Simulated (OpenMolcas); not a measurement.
# AlH2O (SMILES [O][AlH2]), step by step, part 3 of 4

OpenMolcas 26.06. The steps go on from the part before.

### 5 The energy along one coordinate at SC-NEVPT2(3,3)/ANO-R1 (sfX2C, pt2 variant SC-NEVPT2) (run 4)

Input file step4.input:

```
>>> COPY $CurrDir/step2.RasOrb $Project.RasOrb
>>> ForEach K in (1, 2, 3, 4, 5, 6, 7, 8, 9)
&gateway
coord
$CurrDir/point$K.xyz
basis
ANO-R1
group
NoSym
&seward
&rasscf
fileorb
$Project.RasOrb
spin
2
nactel
3 0 0
inactive
10
ras2
3
orblisting
Nothing
&caspt2
sc-nevpt2
frozen
6
>>> EndDo
```

The run is started by

```
export MOLCAS_MEM=1860
pymolcas step4.input > step4.log
```

Standard output:

```text
--- Start Module: gateway ---

                                              &GATEWAY

                       available to each process: 1.9 GB of memory, 1 thread

++    Symmetry information:
      ---------------------

                    Character Table for C1

                             E
                    a        1  x, y, xy, Rz, z, xz, Ry, yz, Rx, I
--

++    Basis set information:
      ----------------------

      Basis set label: O.ANO-R...3S2P1D.

      Electronic valence basis set:
      ------------------
      Associated Effective Charge   8.000000 au
      Associated Actual Charge      8.000000 au
      Nuclear Model: Finite nucleus - Gaussian distribution
        Gaussian exponent, Xi/bohr**(-2):  5.86314E+08

      Shell  nPrim  nBasis  Cartesian Spherical Contaminant
         s      13       3        X
         p       8       2        X
         d       4       1                 X

      Basis set label: AL.ANO-R...4S3P1D.

      Electronic valence basis set:
      ------------------
      Associated Effective Charge  13.000000 au
      Associated Actual Charge     13.000000 au
      Nuclear Model: Finite nucleus - Gaussian distribution
        Gaussian exponent, Xi/bohr**(-2):  4.43360E+08

      Shell  nPrim  nBasis  Cartesian Spherical Contaminant
         s      16       4        X
         p      11       3        X
         d       7       1                 X

      Basis set label: H.ANO-R...2S1P.

      Electronic valence basis set:
      ------------------
      Associated Effective Charge   1.000000 au
      Associated Actual Charge      1.000000 au
      Nuclear Model: Finite nucleus - Gaussian distribution
        Gaussian exponent, Xi/bohr**(-2):  2.12482E+09

      Shell  nPrim  nBasis  Cartesian Spherical Contaminant
         s       7       2        X
         p       4       1        X
--

++    Molecular structure info:
      -------------------------

                    ************************************************
                    **** Cartesian Coordinates / bohr, angstrom ****
                    ************************************************

     Center  Label                x              y              z                     x              y              z
        1      O1              -0.100552      -1.691826       2.460575             -0.053210      -0.895276       1.302080
        2      AL2             -0.197495      -0.017151      -0.339622             -0.104510      -0.009076      -0.179720
        3      H3              -2.172429      -0.681813      -2.033345             -1.149600      -0.360800      -1.076000
        4      H4               1.918620       2.055689      -0.689032              1.015290       1.087824      -0.364620

                    ***************************************
                    *    InterNuclear Distances / bohr    *
                    ***************************************

               1 O1            2 AL2           3 H3            4 H4
    1 O1       0.000000
    2 AL2      3.264205        0.000000
    3 H3       5.050556        2.685301        0.000000
    4 H4       5.295371        2.982734        5.102723        0.000000

                    *******************************************
                    *    InterNuclear Distances / angstrom    *
                    *******************************************

               1 O1            2 AL2           3 H3            4 H4
    1 O1       0.000000
    2 AL2      1.727343        0.000000
    3 H3       2.672639        1.421000        0.000000
    4 H4       2.802190        1.578395        2.700245        0.000000

                    **************************************
                    *    Valence Bond Angles / degree    *
                    **************************************
                          Atom centers                 Phi
                      3 H3       2 AL2      4 H4       128.31
--

            Nuclear Potential Energy             44.35104512 au

--- Stop Module: gateway /rc=_RC_ALL_IS_WELL_ ---

--- Start Module: seward ---

                                              &SEWARD

                       available to each process: 1.9 GB of memory, 1 thread

               SEWARD will generate:
                  Multipole Moment integrals up to order  2
                  Kinetic Energy integrals
                  Nuclear Attraction integrals (finite nuclei - Gaussian type)
                  One-Electron Hamiltonian integrals
                  Velocity integrals
                  Relativistic X2C integrals
                  Orbital angular momentum around ( -0.1599  -0.5810   0.6101 )
                  Velocity quadrupole around ( -0.1599  -0.5810   0.6101 )
                  Atomic mean-field integrals
                  Two-Electron Repulsion integrals

                   Integrals are discarded if absolute value <: 1.00E-14
                   Integral cutoff threshold is set to       <: 1.00E-16

            Nuclear Potential Energy             44.35104512 au

      Basis set specifications :
      Symmetry species         a
      Basis functions           42

--- Stop Module: seward /rc=_RC_ALL_IS_WELL_ ---
--- Module seward spent 2 seconds ---

--- Start Module: rasscf ---

                                              &RASSCF

                       available to each process: 1.9 GB of memory, 1 thread

      Header of the ONEINT file:
      --------------------------

      OrdInt status: non-squared

[... 77 lines left out ...]
                                         RASSCF iterations: Energy and convergence statistics
[... 22 lines left out ...]
      conf/sym  111     Coeff  Weight
[... 24 lines left out ...]
      Final state energy(ies):
[... 100 lines left out ...]
      Spin density orbitals for root   1 are written to the SPDORB.1 file
[... 93 lines left out ...]
      Reference energy:        -318.4073794912
[... 16 lines left out ...]
      Total energy:            -318.5974850715
[... 257 lines left out ...]
      Convergence after 14 iterations
[... 16 lines left out ...]
      Natural orbitals and occupation numbers for root  1
[... 23 lines left out ...]
::    RASSCF root number  1 Total energy:   -318.41518544
[... 107 lines left out ...]
 ###    WARNING: User changed nr of frozen orbitals.                         ###
[... 84 lines left out ...]
      Total energy:            -318.6045240310
[... 15 lines left out ...]
      Reference weight:           0.94500
[... 257 lines left out ...]
      Note: transformation to natural orbitals
[... 12 lines left out ...]
      *                                                    Final results                                                     *
[... 20 lines left out ...]
      Von Neumann Entropy (Root   1) =  0.62283
[... 152 lines left out ...]
      Imaginary shift                            0.00
[... 40 lines left out ...]
      Reference weight:           0.94460
[... 27 lines left out ...]
::    SC-NEVPT2 Root  1     Total energy:   -318.59920044
[... 246 lines left out ...]
      printout of CI-coefficients larger than  0.05 for root  1
[... 12 lines left out ...]
++    Final optimization conditions:
[... 46 lines left out ...]
      Dipole Moment (debye):
[... 141 lines left out ...]
 Compute H0 matrices for state    1
[... 29 lines left out ...]
  FINAL SC-NEVPT2 RESULT:
[... 178 lines left out ...]
      Nuclear repulsion energy =   42.12594467
[... 89 lines left out ...]
      energy=    -318.366264
[... 15 lines left out ...]
      RASSCF energy for state  1                   -318.36626378
[... 107 lines left out ...]
      Natural orbitals for root   1 are written to the RASORB.1 file
[... 92 lines left out ...]
  FINAL PC-NEVPT2 RESULT:
[... 15 lines left out ...]
      Reference energy:        -318.3662637840
[... 244 lines left out ...]
                                         RASSCF iterations: Energy and convergence statistics
[... 22 lines left out ...]
      conf/sym  111     Coeff  Weight
[... 28 lines left out ...]
      Final state energy(ies):
[... 98 lines left out ...]
      Spin density orbitals for root   1 are written to the SPDORB.1 file
[... 93 lines left out ...]
      Reference energy:        -318.3366701642
[... 16 lines left out ...]
      Total energy:            -318.5230556284
[... 251 lines left out ...]
      Convergence after 17 iterations
[... 20 lines left out ...]
      Natural orbitals and occupation numbers for root  1
[... 23 lines left out ...]
::    RASSCF root number  1 Total energy:   -318.31831324
[... 107 lines left out ...]
 ###    WARNING: User changed nr of frozen orbitals.                         ###
[... 84 lines left out ...]
      Total energy:            -318.5107833216
[... 15 lines left out ...]
      Reference weight:           0.93831
[... 257 lines left out ...]
      Note: transformation to natural orbitals
[... 13 lines left out ...]
      *                                                    Final results                                                     *
[... 20 lines left out ...]
      Von Neumann Entropy (Root   1) =  1.19903
[... 152 lines left out ...]
      Imaginary shift                            0.00
[... 40 lines left out ...]
      Reference weight:           0.93685
[... 27 lines left out ...]
::    SC-NEVPT2 Root  1     Total energy:   -318.51061727
[... 246 lines left out ...]
      printout of CI-coefficients larger than  0.05 for root  1
[... 12 lines left out ...]
++    Final optimization conditions:
[... 46 lines left out ...]
      Dipole Moment (debye):
[... 5 lines left out ...]
                  YZ=  2.5656E+00              ZZ= -2.2943E+01
      In traceless form (debye*angstrom)
                  XX=  1.3371E+00              XY= -3.1995E+00              XZ= -6.4278E-01              YY=  2.3124E-01
                  YZ=  3.8485E+00              ZZ= -1.5684E+00
--

      Mulliken spin population analysis for root number:  1
      ---------------------------------------------------

++    Molecular charges:
      ------------------

      Mulliken spin population per centre
      ---------------------------

                O1      AL2     H3      H4
      Total    0.0035 -0.0091  1.0056 -0.0001

      Total electronic spin=    1.000000
--

      LoProp population analysis for root number:  1
      -----------------------------------------------

++    LoProp analysis:
      ----------------

++    Static properties:
      ------------------

      LoProp Charges per center

                   O1       AL2      H3       H4
      Nuclear      8.0000  13.0000   1.0000   1.0000
      Electronic  -8.4418 -12.3839  -0.9978  -1.1764

      Total       -0.4418   0.6161   0.0022  -0.1764
--

      Natural Bond Order analysis for root number:  1

++    Natural Bond Order analysis
      ---------------------------
      Based on LoProp computed density
      -------------------------------------------------------------------------------------
      Atom A       Atom B       Bond Order
      -------------------------------------------------------------------------------------
      NBO located      1.000 non-bonded electrons on atom O1
      NBO located      0.995 non-bonded electrons on atom AL2
      NBO located      1.000 non-bonded electrons on atom AL2
      NBO located      1.000 non-bonded electrons on atom AL2
      NBO located      0.998 non-bonded electrons on atom AL2
      NBO located      0.999 non-bonded electrons on atom AL2
      The remaining    6.157 electrons are to be considered as diffuse
--

--

      Average orbitals are written to the RASORB file
      Natural orbitals for root   1 are written to the RASORB.1 file
      Spin density orbitals for root   1 are written to the SPDORB.1 file

--- Stop Module: rasscf /rc=_RC_ALL_IS_WELL_ ---
--- Module rasscf spent 1 second ---

--- Start Module: caspt2 ---

                                              &CASPT2

                       available to each process: 1.9 GB of memory, 1 thread

 ###############################################################################
 ###    WARNING: User changed nr of frozen orbitals.                         ###
 ###############################################################################

++    Wave function specifications:
      -----------------------------

      Number of closed shell electrons           8
      Number of electrons in active shells       3
      Max number of holes in RAS1 space          0
      Max number of electrons in RAS3 space      0
      Number of inactive orbitals                4
      Number of active orbitals                  3
      Number of secondary orbitals              29
      Spin quantum number                      0.5
      State symmetry                             1
      Number of CSFs                             8
      Number of CASSCF root(s) available         1
      NEVPT2 state passed to geometry opt.       1
      A file JOBMIX will be created
      This is a CASSCF or RASSCF reference function
--

++    Orbital specifications:
      -----------------------

      Symmetry species                           1
                                                 a
      Frozen orbitals                            6
      Inactive orbitals                          4
      Active orbitals                            3
      Secondary orbitals                        29
      Deleted orbitals                           0
      Number of basis functions                 42
--

++    NEVPT2 specifications:
      ----------------------

      Type of calculation                        SS-NEVPT2
      Internal contraction for energies          partially and strongly contracted
                                                 (PC-NEVPT2 and SC-NEVPT2)
      Denominator threshold for SC-NEVPT2        1.00E-09
      Fock operator                              state-specific
      0th-order Hamiltonian                      DYALL
      IPEA shift                                 0.00
      Real shift                                 0.00
      Imaginary shift                            0.00
      The input orbitals will be transformed to quasi-canonical
--

--------------------------------------------------------------------------------
 Estimated memory requirements:
  POLY3 :                   250248
  RHS:                      263038
  SIGMA :                   270880
  PRPCTL:                        0
 Available workspace:    232489796

++ NEVPT2 computation for group   1

********************************************************************************
 Multi-State initialization phase begins for group   1
--------------------------------------------------------------------------------
********************************************************************************
 Compute H0 matrices for state    1
--------------------------------------------------------------------------------
--------------------------------------------------------------------------------
 H0 matrices have been computed.

********************************************************************************
  NEVPT2 EQUATION SOLUTION
--------------------------------------------------------------------------------

  Total nr of NEVPT2 parameters:
   Before reduction:       25155
   After  reduction:       22994

 Variance of |WF0>:       0.7276506861
-----------------------------------------------------------------------------------------------------------------------------

  FINAL PC-NEVPT2 RESULT:

      Reference energy:        -318.3168981637
      E2 (Non-variational):      -0.1934047197
      E2 (Variational):          -0.1934047197
      Total energy:            -318.5103028834
      Residual norm:              0.0000000000
      Reference weight:           0.93701

      Contributions to the PC-NEVPT2 correlation energy
      Active & Virtual Only:         -0.0013641123
      One Inactive Excited:          -0.0631477138
      Two Inactive Excited:          -0.1288928935

  FINAL SC-NEVPT2 RESULT:

      Reference energy:        -318.3168981637
      E2 (Non-variational):      -0.1932060443
      E2 (Variational):          -0.1932060443
      Total energy:            -318.5101042080
      Residual norm:              0.0000000000
      Reference weight:           0.93746

      Contributions to the SC-NEVPT2 correlation energy
      Active & Virtual only:         -0.0013639084
      One Inactive Excited:          -0.0629572810
      Two Inactive Excited:          -0.1288848550

   (Skip denominator check etc. with SC-NEVPT2 wavefunction)

   (Skipping property calculation,
    use PROP keyword to activate)
--

  Total SC-NEVPT2 energies:
::    SC-NEVPT2 Root  1     Total energy:   -318.51010421

  A NEW JOBIPH FILE NAMED 'JOBMIX' IS PREPARED.
********************************************************************************
--- Stop Module: caspt2 /rc=_RC_ALL_IS_WELL_ ---

>>> END FOREACH

.##################.
.# Happy landing! #.
.##################.

    Timing: Wall=51.22 User=40.22 System=9.97
```

It took 52 s on 1 thread of AMD EPYC 7R43 (Zen 3), shared host; peak memory 0.38 GiB.

The scan, from its lowest point:

```
H3–Al2 (Å)  energy (kJ/mol)
     1.421             18.0
     1.578              0.0
     1.736             13.5
     1.973             60.4
     2.289            135.2
     2.683            213.4
     3.157            246.1
     3.788            246.1
     4.735            247.4
```

[end of part 3 of 4]
